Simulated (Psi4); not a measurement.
**r2SCAN/cc-pVTZ (Coulomb fitting set, sweep point 1) run of AlH (SMILES [AlH])**

Aim: the vertical ionisation energy of AlH at r2SCAN/cc-pVTZ (Coulomb fitting set, sweep point 1), from 2 runs. 

Program for the calculation: Psi4 1.11.

## (1) The system as given

AlH: 2 atoms, total charge 0, spin state singlet. As SMILES, `[AlH]`. The shape comes from GFN2-xTB, which is rough for such elements, and wasn't checked as a minimum.

Bond lengths: Al1–H2 1.613 Å.

## (2) The energy at r2SCAN/cc-pVTZ (Coulomb fitting set, sweep point 1)

Contents of calc.in:

```
memory 1.6 GB

molecule {
  0 1
  Al     0.00000000     0.00000000     0.00000000
  H      0.00000000     0.00000000     3.04901641
  units bohr
  symmetry c1
}

set globals {
  basis cc-pVTZ
  puream true
  scf_type df
  dft_radial_points 99
  dft_spherical_points 590
  df_basis_scf def2-universal-jfit
}

energy('r2scan')
```

Command:

```bash
$ psi4 -n 1 calc.in calc.out
```

calc.out (excerpt; [...] marks lines left out):

```text
[...]
  Running in c1 symmetry.
[...]
  Nuclear repulsion =    4.263670066636342
[...]
  Multiplicity = 1
[...]
  Nalpha       = 7
  Nbeta        = 7
[...]
    Number of basis functions: 48
[...]
   @DF-RKS iter   1:  -242.91883317006494   -3.04943e-01   4.41795e-03 DIIS/ADIIS
[...]
   @DF-RKS iter   6:  -242.94400869712990   -7.03348e-08   5.07024e-07 DIIS
[...]
    Orbital Energies [Eh]
    ---------------------
    Doubly Occupied:
       1A    -55.783157     2A     -4.076006     3A     -2.616121
       4A     -2.616121     5A     -2.607723     6A     -0.342810
       7A     -0.185441
[...]
  @DF-RKS Final Energy:  -242.94400869712990
   => Energetics <=
    Nuclear Repulsion Energy =              4.2636700666363421
    One-Electron Energy =                -345.8869504676753195
    Two-Electron Energy =                 117.5986194829799700
    DFT Exchange-Correlation Energy =     -18.9193477790709039
    Empirical Dispersion Energy =           0.0000000000000000
    VV10 Nonlocal Energy =                  0.0000000000000000
    Total Energy =                       -242.9440086971299024
[...]
 Multipole Moments:
 ------------------------------------------------------------------------------------
     Multipole            Electronic (a.u.)      Nuclear  (a.u.)        Total (a.u.)
 ------------------------------------------------------------------------------------
 L = 1.  Multiply by 2.5417464519 to convert [e a0] to [Debye]
 Dipole X            :         -0.0000000            0.0000000           -0.0000000
 Dipole Y            :          0.0000000            0.0000000            0.0000000
 Dipole Z            :         -1.4364081            1.5119950            0.0755869
 Magnitude           :                                                    0.0755869
[...]
```

Run time: 4.8 s. Hardware: 1 thread of Intel Xeon Platinum 8488C (Sapphire Rapids), shared host; peak memory 0.67 GiB.

## (3) The doublet cation

Contents of alh.inp:

```
memory 1600 mb

molecule {
  1 2
  Al     0.00000000     0.00000000     0.00000000
  H      0.00000000     0.00000000     3.04901641
  units bohr
  symmetry c1
}

set {
  reference            uks
  puream               true
  scf_type             df
  dft_radial_points    99
  dft_spherical_points 590
  df_basis_scf         def2-universal-jfit
  maxiter              150
}

result, w = energy('r2scan/cc-pVTZ', return_wfn=True)
print_variables()
```

Command:

```bash
$ psi4 alh.inp alh.out -n 1
```

alh.out (excerpt; [...] marks lines left out):

```text
[...]
  Running in c1 symmetry.
[...]
  Nuclear repulsion =    4.263670066636342
[...]
  Multiplicity = 2
[...]
  Nalpha       = 7
  Nbeta        = 6
[...]
    Number of basis functions: 48
[...]
   @DF-UKS iter   1:  -242.62567025255416   -1.17800e-02   3.55137e-03 ADIIS/DIIS
[...]
   @DF-UKS iter   8:  -242.65029182020734   -7.24808e-09   8.46277e-08 DIIS
[...]
   @S^2 Observed:                7.626223158E-01
[...]
    Orbital Energies [Eh]
    ---------------------
    Alpha Occupied:
       1A    -56.114890     2A     -4.402718     3A     -2.943071
       4A     -2.943071     5A     -2.935869     6A     -0.634302
       7A     -0.491045
    Alpha Virtual:
       8A     -0.338499     9A     -0.338499    10A     -0.190191
      11A     -0.085720    12A     -0.085720    13A     -0.063272
      14A     -0.056787    15A     -0.056784    16A     -0.013211
      17A      0.025821    18A      0.025821    19A      0.106745
      20A      0.199164    21A      0.389978    22A      0.389978
      23A      0.450052    24A      0.450052    25A      0.470285
[...]
  @DF-UKS Final Energy:  -242.65029182020734
   => Energetics <=
    Nuclear Repulsion Energy =              4.2636700666363421
    One-Electron Energy =                -341.5182527980833811
    Two-Electron Energy =                 113.2995327351231936
    DFT Exchange-Correlation Energy =     -18.6952418238834888
    Empirical Dispersion Energy =           0.0000000000000000
    VV10 Nonlocal Energy =                  0.0000000000000000
    Total Energy =                       -242.6502918202073431
[...]
 Multipole Moments:
 ------------------------------------------------------------------------------------
     Multipole            Electronic (a.u.)      Nuclear  (a.u.)        Total (a.u.)
 ------------------------------------------------------------------------------------
 L = 1.  Multiply by 2.5417464519 to convert [e a0] to [Debye]
 Dipole X            :         -0.0000000            0.0000000           -0.0000000
 Dipole Y            :          0.0000000            0.0000000            0.0000000
 Dipole Z            :         -1.6725643            1.5119950           -0.1605693
 Magnitude           :                                                    0.1605693
[...]
```

Run time: 6.9 s. Hardware: 1 thread of Intel Xeon Platinum 8488C (Sapphire Rapids), shared host; peak memory 0.68 GiB.

## (4) Results

Level: r2SCAN/cc-pVTZ (Coulomb fitting set, sweep point 1).

```
                                          quantity          value
                         singlet AlH: total energy  -242.94401 Eh
                        singlet AlH: dipole moment         0.19 D
                          singlet AlH: HOMO energy       -5.05 eV
                          singlet AlH: LUMO energy       -2.35 eV
                        singlet AlH: HOMO–LUMO gap        2.69 eV
                      doublet cation: total energy  -242.65029 Eh
doublet cation: HOMO energy (highest over α and β)      -13.36 eV
 doublet cation: LUMO energy (lowest over α and β)      -10.72 eV
                              doublet cation: ⟨S²⟩          0.763
vertical ionisation energy (to the doublet cation)       7.992 eV
```

What this shows: Removing an electron at fixed nuclei costs 7.99 eV (771 kJ/mol). The negative HOMO energy of the first species, 5.05 eV, lies 2.95 eV below that difference.
